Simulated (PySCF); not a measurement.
An unknown is described by computed data only.

Elements present: C, H and O. Monoisotopic mass: 86.0732 u.

| Item | Value |
| --- | --- |
| Polarisability | 63.4 au [CAM-B3LYP/def2-SVPD] |
| Dipole | 1.33 D [CAM-B3LYP/def2-SVPD] |
| UV, first state | lowest singlet excitation: 7.04 eV (176 nm, f = 0.012) [TDDFT CAM-B3LYP/def2-SVPD] |
| 13C NMR | chemical shifts (computed TMS as zero) by class: 71.2 (1 C), 55.1 (1 C), 17.4 (1 C), 7.5 (2 C) ppm [GIAO PBE0/pcSseg-1] |
| UV, strongest line | among the 8 lowest singlet transitions: S6 at 8.51 eV (146 nm, f = 0.053) [TDDFT CAM-B3LYP/def2-SVPD] |
| Triplet | lowest triplet excitation (Tamm–Dancoff): 6.90 eV [TDA CAM-B3LYP/def2-SVPD] |
| NMR, other nuclei | isotropic shieldings of nuclei other than C and H, by class: 273 (1 O) ppm [GIAO PBE0/pcSseg-1] |
| Rotational structure | rotational constants A, B, C: 7.742, 2.338, 1.979 GHz [GFN2-xTB] |
| 1H NMR | chemical shifts (computed TMS as zero) by class: 3.88 (2 H), 2.73 (1 H), 1.24 (3 H), 0.54 (2 H), 0.38 (2 H) ppm [GIAO PBE0/pcSseg-1] |
| Couplings | largest of the computed one-bond spin–spin couplings (means over like bonds): 13C–1H +183.2, 13C–1H +167.9 (×2), 13C–1H +164.9 (×2), 13C–1H +146.5 (×2), 13C–1H +132.5 (×3), 13C–13C +35.8, 17O–13C +26.3, 17O–13C +24.2 Hz [B3LYP/pcJ-1, spin–dipole term left out] |

Electronic properties: PySCF, gas phase, density fitting. Levels stand in brackets. The structure is a single GFN2-xTB conformer in the gas phase; no vibrational or solvent corrections. NMR values are class means; diastereotopic atoms form classes of their own.

**Question.** Which formula fits the mass and the elements?

**Answer.** C5H10O (calculated 86.0732). No other formula that holds each of these elements comes within 0.0003 u with a fitting electron parity and a possible valence count.

**Question.** Give a SMILES that accounts for the data.

**Answer.** Numbering: `[CH3:1][CH2:2][O:3][CH:4]1[CH2:5][CH2:6]1`. Its formula, C5H10O, gives 1 degree of unsaturation: 1 ring and 0 π bonds in the structure found. 5 carbons fall into 4 classes; from least to most shielded: chain sp3 carbon bound to oxygen [C2] (71.2 ppm), ring sp3 carbon bound to oxygen [C4] (55.1 ppm), methyl carbon [C1] (17.4 ppm), three-membered-ring carbon [C5/C6] (7.5 ppm, 2 C, up to 5.1 ppm apart in this geometry). Hydrogen classes from least to most shielded: 2 H on an sp3 carbon bound to oxygen, C2 (3.88 ppm), 1 H on an sp3 carbon bound to oxygen, C4 (2.73 ppm), 3 H on a methyl carbon, C1 (1.24 ppm, a mean of values up to 1.1 ppm apart in this geometry), 2 H on 2 three-membered-ring carbons, C5/C6 (0.54 ppm), 2 H on 2 three-membered-ring carbons, C5/C6 (0.38 ppm). The other shieldings belong to: 273 ppm, ether oxygen [O3]. The couplings run between: +183.2 Hz, sp3 carbon bound to oxygen [C4] and its hydrogen; +167.9 Hz, three-membered-ring carbon [C5] and its hydrogen (with 1 like pair); +164.9 Hz, three-membered-ring carbon [C5] and its hydrogen (with 1 like pair); +146.5 Hz, sp3 carbon bound to oxygen [C2] and its hydrogen (with 1 like pair); +132.5 Hz, methyl carbon [C1] and its hydrogen (with 2 like pairs); +35.8 Hz, methyl carbon [C1] and sp3 carbon bound to oxygen [C2]; +26.3 Hz, ether oxygen [O3] and sp3 carbon bound to oxygen [C4]; +24.2 Hz, ether oxygen [O3] and sp3 carbon bound to oxygen [C2]. The optimised geometry has point group C1 and is an asymmetric top. Structure: `O(C1CC1)CC`. Computed isomers that give other values at the same levels: `C[C@@H]1C[C@H]1CO` (rotational constant A: 6.457 GHz; this holds for the one conformer computed); `OCC1CCC1` (13C chemical shifts (computed TMS as zero) by class: 75.4 (1 C), 37.4 (1 C), 24.2 (2 C), 17.1 (1 C) ppm); `C=COC(C)C` (13C chemical shifts (computed TMS as zero) by class: 158.5 (1 C), 86.5 (1 C), 70.1 (1 C), 22.9 (2 C) ppm). The assignments are read from this structure; whether some other isomer fits the data as well wasn't checked.

Shape of the structure used: `[CH3:1][CH2:2][O:3][CH:4]1[CH2:5][CH2:6]1`: C1–C2–O3–C4 -70°, C2–O3–C4–C5 166°.

Time and hardware: 6 timed runs behind this (inputs of 16 atoms) took 13 to 54 s of wall time each (median 17 s), on one thread of AMD EPYC 9R45 (where recorded). Among them: PBE0/pcSseg-1 NMR shielding (3 runs), 13 to 18 s each; TDDFT CAM-B3LYP/def2-SVPD, 40 s; B3LYP/pcJ-1 indirect spin-spin coupling, 54 s. The times give a sense of scale, and aren't a controlled comparison. Some hosts were shared, so the times are rough.
